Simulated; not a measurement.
**Redistribution: C4H9F + C3H6S → C4H10S + C3H5F**

Species: C4H9F (1-fluorobutane) `CCCCF`, singlet; C3H6S `C=CCS`, singlet; C4H10S (1-butanethiol) `CCCCS`, singlet; C3H5F (allyl fluoride) `C=CCF`, singlet. The partners trade F for SH; both sit on C, so the bond types are kept.

Shapes, held fixed at every level: PBE0-D4/def2-TZVP. Flexible molecules stand in one conformer, not always the lowest. Programs: an electronic-structure code. Electronic energies: no zero-point or thermal term.

| level | kind | ΔE (kJ/mol) | less CCSD(T)/CBS estimate |
| --- | --- | --- | --- |
| PBE-D4/def2-TZVPP | GGA | +0.3 | +1.1 |
| r2SCAN-D4/def2-TZVPP | meta-GGA | 0.0 | +0.8 |
| B3LYP-D4/def2-TZVPP | global hybrid | +0.5 | +1.3 |
| wB97M-V/def2-TZVPP | range-separated hybrid | -0.5 | +0.3 |
| B2PLYP/def2-TZVPP | double hybrid | -0.7 | +0.1 |
| MP2/def2-TZVPP | perturbation theory | -0.5 | +0.3 |
| CCSD/def2-TZVPP | coupled cluster or CI | -0.8 | 0.0 |
| CCSD(T)/CBS estimate | coupled cluster or CI | -0.8 | 0.0 |

The highest level, CCSD(T)/CBS estimate, gives ΔE = -0.8 kJ/mol; the levels span -0.8 to +0.5. That is about zero within the method's error. They disagree on the sign: 2 of 8 are positive. The column of differences is taken from that level and isn't an error. No measured value is set beside it here. The CBS estimate extrapolates MP2 from def2-TZVPP and def2-QZVPP and adds CCSD(T) − MP2 in the triple-zeta set, cores frozen.

Cost: 27 of the runs behind this (inputs of 9 to 15 atoms) needed 1.5 s to 18 min of wall time each (median 6 s), on 1 to 4 threads of AMD EPYC 9R45 (Zen 5) or Arm Neoverse V1 (where recorded). Some hosts were shared, so the times are rough. The program was a development build.
